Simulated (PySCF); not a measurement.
PySCF input:

```python
from pyscf import gto, scf, dft

mol = gto.M(
    atom='''
    C     0.00338377    0.10886783    0.55856994
    C    -0.00493192    1.40362732   -0.22443988
    C     0.00154860   -1.23332597   -0.22868881
    H    -0.86721713    0.06866735    1.23737251
    H     0.88297494    0.07298702    1.22592807
    H     0.00802955   -2.13036317    0.42385519
    H     0.88047196    1.44474346   -0.88717900
    H    -0.89911906    1.44035123   -0.87554232
    H    -0.88326491   -1.28787415   -0.87278214
    H     0.87812193   -1.28352684   -0.88429978
    ''',
    basis='def2-tzvpd',
    charge=-1,
    spin=0,
    verbose=4,
)

mf = dft.RKS(mol, xc='tpssh').density_fit(auxbasis='def2-universal-jkfit')
mf.grids.level = 3
mf.conv_tol = 1e-9
mf.max_cycle = 100
mf.max_memory = 1500
mf.kernel()
if not mf.converged:
    mf = mf.newton()
    mf.kernel(mf.make_rdm1())
mf.analyze()
```

### Question
What final total energy does it print?

### Answer
-118.51526 Eh (TPSSh/def2-TZVPD).
